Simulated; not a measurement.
The input, for the program:

```yaml
crystal:
  periodic: [false, false, false]
  atoms:
    - {symbol: Ta, position_ang: [0.000000, 0.000000, 0.000000]}
    - {symbol: O, position_ang: [0.000000, 0.000000, 1.683400]}
basis:
  gaussian: {orbitals: def2-SVP}
total_charge: 1
magnetization: {spin_polarized: true, initial_magnetization: 2}
correlation: {method: ccsd, electrons: outside_noble_gas}
output: {forces: true}
```

```sh
$ dft run in.yaml --threads 1 --pin off --events-out ev --progress --plain --max-ram 2393MiB
```

Problem. Roughly how long does this take on 1 thread of Intel Xeon 6975P-C, shared host, and how much host memory?

Solution. 5.5 s wall and 0.15 GiB.

```
443 factors; integrals over basis functions are off by at most 8.1e-4 eV
mean field evaluation 1: about -3543.9685 eV, gradient 6.4e1 eV
mean field evaluation 2: about -3544.0656 eV, gradient 6.4e1 eV
mean field evaluation 4: about -3561.4345 eV, gradient 5.9e0 eV
mean field evaluation 8: about -3561.7691 eV, gradient 8.4e-1 eV
mean field evaluation 16: about -3561.8380 eV, gradient 4.5e-3 eV
mean field evaluation 32: about -3561.7700 eV, gradient 9.2e-1 eV
mean field evaluation 64: about -3558.0633 eV, gradient 6.3e-4 eV
mean field evaluation 96: about -3561.1668 eV, gradient 7.0e-1 eV
mean field evaluation 128: about -3561.8365 eV, gradient 3.6e-1 eV
mean field evaluation 160: about -3553.7576 eV, gradient 3.3e1 eV
...
mean field -3561.83804035 eV, -130.8951336824 hartree, gradient 9.2e-6 eV, S^2 2.122630; 11 other end points of the search recorded, 0 dependent functions left out
determinant -3561.83804035 eV, -130.8951336824 hartree, with singles and doubles -3569.34433497 eV, -131.1709849217 hartree
determinant -3561.10886074 eV, -130.8683368258 hartree, with singles and doubles -3568.53960724 eV, -131.1414117231 hartree
determinant -3559.47798528 eV, -130.8084032582 hartree, with singles and doubles -3566.71651776 eV, -131.0744144202 hartree
determinant -3559.43433356 eV, -130.8067990870 hartree, with singles and doubles -3566.67148395 eV, -131.0727594584 hartree
determinant -3559.39632726 eV, -130.8054023813 hartree, with singles and doubles -3564.97820055 eV, -131.0105324413 hartree
determinant -3559.17740384 eV, -130.7973570939 hartree, with singles and doubles -3566.60760998 eV, -131.0704121334 hartree
5 core orbitals not correlated: weight in the atoms' cores, before any rotation towards them, 0.954 or more for the frozen orbitals, at most 0.039 for the correlated occupied ones
reference -3561.83804035 eV, -130.8951336824 hartree; 6, 4 occupied and 35, 37 virtual orbitals, 443 factors
second order -7.95559857 eV of doubles, -0.00000000 eV of singles
...
cycle   4  -7.51230653 eV  change   -4.0e-4 eV  update   5.6e-4
cycle   5  -7.51447671 eV  change   -2.2e-3 eV  update   2.8e-4
cycle   6  -7.51428971 eV  change    1.9e-4 eV  update   7.3e-5
cycle   7  -7.51428606 eV  change    3.7e-6 eV  update   2.5e-5
cycle   8  -7.51431542 eV  change   -2.9e-5 eV  update   1.1e-5
cycle   9  -7.51430803 eV  change    7.4e-6 eV  update   5.3e-6
cycle  10  -7.51430698 eV  change    1.0e-6 eV  update   2.2e-6
cycle  11  -7.51430863 eV  change   -1.7e-6 eV  update   8.0e-7
cycle  12  -7.51430839 eV  change    2.4e-7 eV  update   3.3e-7
WARN: the results are in doubt because among natural orbitals full CI differs from the method by -0.212 eV
the calculation of the forces begins
mean field evaluation 1280: about -3561.7226 eV, gradient 6.1e-1 eV
Total energy: -3569.35234874 eV, -131.1712794224 hartree
Atom 0 at     0.000000     0.000000     0.000000 Å, force    -0.000000    -0.000000     0.211890 eV/Å
Atom 1 at     0.000000     0.000000     1.683400 Å, force     0.000000     0.000000    -0.211890 eV/Å
Dipole moment:    -0.000000     0.000000    -0.909856 e Å
In doubt: among natural orbitals full CI differs from the method by -0.212 eV
```

Forces (eV/Å):
```
Ta   0.000  0.000  0.212
O    0.000  0.000 -0.212
```
